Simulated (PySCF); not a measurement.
Gas-phase reaction: 3 C2H5F + 4 C = CH3CF3 + 2 C4H6 (cyclic)

Energies from PySCF, thermal terms from the rigid-rotor harmonic-oscillator model, ideal gas at 1 bar. † marks an energy on the PBE0/def2-TZVP geometry and frequencies. MP2 and CCSD(T) freeze the core. Open shells (unrestricted): C (multiplicity 3); the rest are closed-shell singlets. Spin-orbit splitting is ignored; it lowers the true energy and changes the entropy of C. MP2 isn't extrapolated to the basis-set limit. CCSD(T) isn't extrapolated to the basis-set limit.

MP2/def2-TZVPP† gives ΔH°(298 K) = -2526 kJ.

Question: What do HF/def2-TZVP†, PBE0/def2-SVP†, CCSD(T)/def2-SVP† give?

Answer: HF/def2-TZVP†: -1694 kJ; PBE0/def2-SVP†: -2639 kJ; CCSD(T)/def2-SVP†: -2406 kJ. For scale, ΔH°(298 K) is -2526 kJ at this level, -2496 kJ at ωB97M-V/def2-TZVP†, and runs from -3340 to -1694 kJ over the 20 levels computed.
